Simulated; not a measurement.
Ideal-gas functions of CH$_{6}$BN (`CBN`) at 600 K and 1 bar, from a frequency run at PBE0-D4/def2-TZVP.

Molar mass 42.88 g/mol, point group Cs (symmetry number 1), electronic degeneracy 1, moments of inertia 11.626, 60.541, 69.102 u Å². Harmonic wavenumbers (cm⁻¹, unscaled): 142, 357, 526, 589, 786, 834, 842, 972, 1048, 1162, 1313, 1395, 1453, 1474, 1642, 2576, 3032, 3097, 3111, 3611, 3711.

Use S(trans) = R[1.5 ln M + 2.5 ln T − 1.1517]; rotational temperatures θ = 24.2544 K / I; S(rot) = R[ln(√π/σ · √(T³/θAθBθC)) + 1.5]; for each mode x = 1.438777 ν̃/T, S = R[x/(eˣ − 1) − ln(1 − e⁻ˣ)] and H = RT x/(eˣ − 1); 1 cm⁻¹ = 0.0119627 kJ/mol; R = 8.31446 J/(mol·K).

Task: By hand: the entropy, in J/(mol·K).

Result: Translation 170.3. Rotation: θ = 2.0862, 0.4006, 0.351 K, giving 102.1. Vibration, mode by mode: 17.31, 9.86, 6.91, 6.10, 4.18, 3.81, 3.75, 2.94, 2.54, 2.05, 1.54, 1.31, 1.18, 1.13, 0.81, 0.12, 0.05, 0.04, 0.04, 0.01, 0.01, in all 65.7. Electronic 0.0. Sum 338.1 J/(mol·K).

Task: By hand: H − E and G − E in kJ/mol, counted from the electronic energy.

Result: Zero-point energy ½ × 33673 × 0.0119627 = 201.4; thermal vibration 23.1; translation, rotation and pV give 4 RT = 20.0. H − E = 244.5 kJ/mol, and G − E = 244.5 − 600 × 338.1/1000 = 41.6 kJ/mol.

Vibration gives 19 % of the entropy, 17.3 J/(mol·K) of it from the mode under 150 cm⁻¹: soft modes count most, and the harmonic formula is weakest for them. The sum counts one conformer and one mirror image; others add a mixing term.

Wall times of runs on this molecule (9 atoms): PBE0-D4/def2-TZVP relaxation, 11 s; PBE0-D4/def2-TZVP vibrational analysis, 65 s. They ran on 2 threads (processor not recorded). The program was a development build.
